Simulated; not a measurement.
`CC(C)=CF` and `CC(C)=CCl` differ in one element.

PBE0-D4/def2-TZVP geometries, multiplicity 1.

```tsv
property	`CC(C)=CF`
HOMO energy (PBE/def2-TZVPP) / eV	-5.67
HOMO–LUMO gap (ωB97M-V/def2-TZVPP) / eV	11.82
LUMO energy (ωB97M-V/def2-TZVPP) / eV	2.70
HOMO energy (PBE0/def2-TZVPP) / eV	-6.88
size of the dipole moment (PBE/def2-TZVPP) / D	1.49
LUMO energy (PBE0/def2-TZVPP) / eV	0.73
```

(1) Give the same properties after the change, and the shifts. (Estimate.)

Answers

(1) The program gave:
```csv
property,`CC(C)=CCl`,shift
HOMO energy (PBE/def2-TZVPP) / eV,-5.71,-0.04
HOMO–LUMO gap (ωB97M-V/def2-TZVPP) / eV,11.33,-0.49
LUMO energy (ωB97M-V/def2-TZVPP) / eV,2.32,-0.38
HOMO energy (PBE0/def2-TZVPP) / eV,-6.85,0.03
size of the dipole moment (PBE/def2-TZVPP) / D,1.82,0.33
LUMO energy (PBE0/def2-TZVPP) / eV,0.24,-0.49
```

Dipoles are sizes alone; their direction can turn.

Positive LUMOs are unbound, so they and the gaps depend on the basis.

Wall-clock times of runs on species here (12 atoms): PBE0-D4/def2-TZVPP single point (2 runs), 1.8 to 3.1 s each; PBE0-D4/def2-TZVP relaxation (2 runs), 13 to 23 s each. They ran on 4 threads of Arm Neoverse V2 or Intel Xeon Platinum 8488C. The hosts were shared, so the times are rough. The program was a development build.
